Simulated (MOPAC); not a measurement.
# C4H8F (SMILES CCC[CH]F) at MNDOD (COSMO chloroform)

Aim: a structure relaxation of C4H8F. Input form: an ASE script.

The results are computed with MOPAC 23.2.5.

7 further runs of the same task are left out: 5 that didn't finish, 2 set aside as unsound or not needed.

### 1 The molecule

C4H8F has 13 atoms, charge 0, and is taken as a doublet. As SMILES, `CCC[CH]F`. The shape is that of a GFN2-xTB optimisation. This is one conformer, not always the lowest. The run starts from this shape.

Bond lengths: C1–C2 1.521 Å, C2–C3 1.551 Å, C3–C4 1.469 Å, C4–F5 1.349 Å, C1–H6 1.087 Å, C1–H7 1.088 Å, C1–H8 1.088 Å, C2–H9 1.092 Å, C2–H10 1.091 Å, C3–H11 1.091 Å, C3–H12 1.094 Å, C4–H13 1.075 Å. Some angles: C1–C2–C3 112.2°, C2–C3–C4 113.6°, C3–C4–F5 117.6°, C1–C2–H9 109.7°, C1–C2–H10 109.9°, C3–C2–H9 108.1°, C3–C2–H10 108.7°, C2–C1–H6 110.8°, C2–C1–H7 110.2°, C2–C1–H8 110.6°.

### 2 A geometry optimisation at MNDOD (COSMO chloroform)

Input file job.py:

```python
from ase.calculators.mopac import MOPAC
from ase.optimize import BFGS
from ase import Atoms

mol = Atoms(
    ['C', 'C', 'C', 'C', 'F', 'H', 'H', 'H', 'H', 'H', 'H', 'H', 'H'],
    positions=[
        [-1.416870, -0.354860, 0.461930],
        [0.022630, -0.115950, 0.892850],
        [1.021480, -0.284660, -0.281450],
        [0.876160, 0.734900, -1.329560],
        [1.350000, 1.971180, -1.068660],
        [-1.722180, 0.374980, -0.284070],
        [-2.084440, -0.269840, 1.316330],
        [-1.529380, -1.350040, 0.036490],
        [0.294720, -0.826890, 1.675500],
        [0.125920, 0.891530, 1.299130],
        [0.878080, -1.269940, -0.727640],
        [2.031760, -0.223160, 0.132870],
        [0.152130, 0.722750, -2.123730],
    ],
)
calc = MOPAC(label="job", method="MNDOD", task="1SCF GRADIENTS OPEN(1,1) RHF EPS=4.71 AUX(PRECISION=6) THREADS=1 DOUBLET")
mol.calc = calc
opt = BFGS(mol, trajectory="opt.traj")
done = opt.run(fmax=0.05, steps=80)
print("converged:", done)
energy = mol.get_potential_energy()
print(f"heat of formation: {energy:.6f} eV")
print("dipole (e A):", mol.get_dipole_moment().round(4))
print("heat of formation (kcal/mol): %.4f" % (calc.get_final_heat_of_formation() / 0.0433641153))
print("final positions (A):")
for atom in mol:
    print(f"{atom.symbol:2s} {atom.x:11.6f} {atom.y:11.6f} {atom.z:11.6f}")
```

On the command line:

```bash
$ export ASE_MOPAC_COMMAND="mopac PREFIX.mop > /dev/null 2>&1"
$ python job.py
```

The program printed:

```text
Step          Energy          fmax
BFGS:    0        -2.045853        3.769876
BFGS:    1        -2.112651        4.081214
BFGS:    2        -2.213937        0.755994
BFGS:    3        -2.234671        0.574397
BFGS:    4        -2.256710        0.288605
BFGS:    5        -2.268820        0.307424
BFGS:    6        -2.282456        0.253090
BFGS:    7        -2.289095        0.259238
BFGS:    8        -2.293242        0.228000
BFGS:    9        -2.298076        0.195526
BFGS:   10        -2.305078        0.235163
BFGS:   11        -2.311736        0.219026
BFGS:   12        -2.316211        0.161714
BFGS:   13        -2.319595        0.152353
BFGS:   14        -2.322427        0.136234
BFGS:   15        -2.325028        0.132444
BFGS:   16        -2.326911        0.109653
BFGS:   17        -2.328191        0.079360
BFGS:   18        -2.328936        0.061304
BFGS:   19        -2.329449        0.047257
converged: True
heat of formation: -2.329449 eV
dipole (e A): [-0.1618 -0.3271 -0.0031]
heat of formation (kcal/mol): -53.7184
final positions (A):
C    -1.465489   -0.374136    0.506638
C    -0.001656   -0.137044    0.880604
C     1.016245   -0.225151   -0.268590
C     0.878615    0.831605   -1.331064
F     1.479402    1.990588   -1.219887
H    -1.829444    0.369052   -0.230640
H    -2.106575   -0.290955    1.407643
H    -1.621777   -1.385909    0.081073
H     0.292173   -0.892625    1.646119
H     0.086532    0.853718    1.381394
H     0.926536   -1.211643   -0.777618
H     2.041232   -0.197789    0.166972
H     0.304220    0.670286   -2.242649
```

The calculator wrote job.mop:

```
MNDOD 1SCF GRADIENTS OPEN(1,1) RHF EPS=4.71 AUX(PRECISION=6) THREADS=1 DOUBLET DISP RELSCF=0.0001 
Title: ASE calculation

 C  -1.4654889828177284 1 -0.37413631577705664 1 0.5066378741639972 1
 C  -0.001655876944013761 1 -0.1370438369190207 1 0.8806043514148625 1
 C  1.0162454434624983 1 -0.2251513686308894 1 -0.26858991066668303 1
 C  0.878614703706849 1 0.8316049891876733 1 -1.3310637637717417 1
 F  1.4794018199374919 1 1.9905875788414054 1 -1.2198865547387432 1
 H  -1.8294437017937422 1 0.3690518996728754 1 -0.2306399648141834 1
 H  -2.1065745505977738 1 -0.29095486202802434 1 1.4076427317971931 1
 H  -1.621777065493337 1 -1.3859085360691348 1 0.08107331255628625 1
 H  0.29217293529608684 1 -0.8926246592024258 1 1.6461189545242525 1
 H  0.08653204850863128 1 0.8537177289880241 1 1.3813941723926935 1
 H  0.9265358787277482 1 -1.2116425347651774 1 -0.777617718819898 1
 H  2.041232068898163 1 -0.19778922360112594 1 0.1669720367012945 1
 H  0.30422034563332573 1 0.6702860285858627 1 -2.2426494949695517 1
```

It took 2.3 s on 1 thread of Arm Neoverse N1, shared host.

The path in brief:

| step | energy from the first frame kept (eV) | largest force (eV/Å) |
| --- | --- | --- |
| 0 | 0.0000 | 3.7699 |
| 1 | -0.0668 | 4.0812 |
| 2 | -0.1681 | 0.7560 |
| 3 | -0.1888 | 0.5744 |
| 4 | -0.2109 | 0.2886 |
| 5 | -0.2230 | 0.3074 |
| 6 | -0.2366 | 0.2531 |
| 7 | -0.2432 | 0.2592 |
| 8 | -0.2474 | 0.2280 |
| 9 | -0.2522 | 0.1955 |
| 10 | -0.2592 | 0.2352 |
| 11 | -0.2659 | 0.2190 |
| 12 | -0.2704 | 0.1617 |
| 13 | -0.2737 | 0.1524 |
| 14 | -0.2766 | 0.1362 |
| 15 | -0.2792 | 0.1324 |
| 16 | -0.2811 | 0.1097 |
| 17 | -0.2823 | 0.0794 |
| 18 | -0.2831 | 0.0613 |
| 19 | -0.2836 | 0.0473 |

After the run. Bond lengths: C1–C2 1.529 Å, C2–C3 1.538 Å, C3–C4 1.505 Å, C4–F5 1.310 Å, C1–H6 1.108 Å, C1–H7 1.109 Å, C1–H8 1.109 Å, C2–H9 1.115 Å, C2–H10 1.114 Å, C3–H11 1.114 Å, C3–H12 1.114 Å, C4–H13 1.089 Å. Some angles: C1–C2–C3 116.2°, C2–C3–C4 115.3°, C3–C4–F5 121.3°, C1–C2–H9 108.4°, C1–C2–H10 108.9°, C3–C2–H9 107.4°, C3–C2–H10 109.5°, C2–C1–H6 111.9°, C2–C1–H7 110.1°, C2–C1–H8 111.7°.

### 3 Summary of results

Level: MNDOD (COSMO chloroform).

```
               quantity           value
total energy at the end    -40.60068 Eh
          dipole moment          1.75 D
      heat of formation  -53.7 kcal/mol
```

**Reading.** At the final geometry: Bond lengths: C1–C2 1.529 Å, C2–C3 1.538 Å, C3–C4 1.505 Å, C4–F5 1.310 Å, C1–H6 1.108 Å, C1–H7 1.109 Å, C1–H8 1.109 Å, C2–H9 1.115 Å, C2–H10 1.114 Å, C3–H11 1.114 Å, C3–H12 1.114 Å, C4–H13 1.089 Å. Some angles: C1–C2–C3 116.2°, C2–C3–C4 115.3°, C3–C4–F5 121.3°, C1–C2–H9 108.4°, C1–C2–H10 108.9°, C3–C2–H9 107.4°, C3–C2–H10 109.5°, C2–C1–H6 111.9°, C2–C1–H7 110.1°, C2–C1–H8 111.7°. The optimisation took 19 steps and changed the energy by -0.284 eV.
